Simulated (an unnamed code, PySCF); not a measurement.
Species: C₃H₅O, net charge 0, doublet state. It need not be the lowest isomer of its formula. 
Coordinates optimised at B3LYP-D3(BJ)/def2-TZVP (unnamed code):
SMILES: [C]1(CO1)C
```xyz
9

C     -1.5516     0.0657    -0.0281
C     -0.1465    -0.3948    -0.1134
C      1.0769     0.1887    -0.6161
O      0.8121    -0.0654     0.8090
H     -2.0528    -0.3929     0.8258
H     -2.0960    -0.2025    -0.9336
H     -1.5993     1.1566     0.0965
H      1.1358     1.2465    -0.8606
H      1.8425    -0.4419    -1.0541
```
Charge 0, spin multiplicity 2.


Quantity: enthalpy of formation at 298 K (from the atomisation energy, B3LYP-D3(BJ)/def2-TZVP harmonic zero-point and thermal terms from PySCF, and the atoms' enthalpies of formation in the G2/97 table; no spin-orbit terms, and no core term in the frozen-core levels), in eV. Valence correlation only, unless marked. UHF or UKS for open shells. No spin-orbit coupling. Non-relativistic. The coupled-cluster limit lacks core correlation, which all-electron functionals hold. CBS marks a two-point X^-3 extrapolation of the correlation energy; Hartree-Fock from the larger set. The bracket is a focal-point correction in the basis named.

```tsv
level	program	enthalpy of formation at 298 K (eV)
HF/aug-cc-pVDZ	unnamed code	12.02
```

**Question.** Estimate the value at RI-MP2/CBS(aug-cc-pVTZ,aug-cc-pVQZ)+[CCSD(T)-MP2]/aug-cc-pVTZ as computed with the unnamed code.

**Answer.** 1.27 eV
